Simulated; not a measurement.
Results of r²SCAN (PAW) for 1T (CdI2-type) TiSe2.

Run with plane-wave cutoff 560 eV, 18×18×10 k mesh (along the axes of the cell as run), Fermi–Dirac smearing 0.05 eV, no spin polarisation, scalar-relativistic PAW data made under PBE.

The cell is scaled about its equilibrium volume:

Shape and atoms are relaxed at each volume.

```json
[
 {"V (Å³/atom)": "22.184", "P (GPa)": "0.98", "c (Å)": "6.117", "a (Å)": "3.544"},
 {"V (Å³/atom)": "22.646", "P (GPa)": "0.42", "c (Å)": "6.212", "a (Å)": "3.554"},
 {"V (Å³/atom)": "23.108", "P (GPa)": "0.01", "c (Å)": "6.311", "a (Å)": "3.561"},
 {"V (Å³/atom)": "23.570", "P (GPa)": "-0.31", "c (Å)": "6.415", "a (Å)": "3.568"},
 {"V (Å³/atom)": "24.032", "P (GPa)": "-0.50", "c (Å)": "6.527", "a (Å)": "3.571"}
]
```

Note: the cell comes from a level without a dispersion term, which matters for the spacing of layers, chains or molecules.
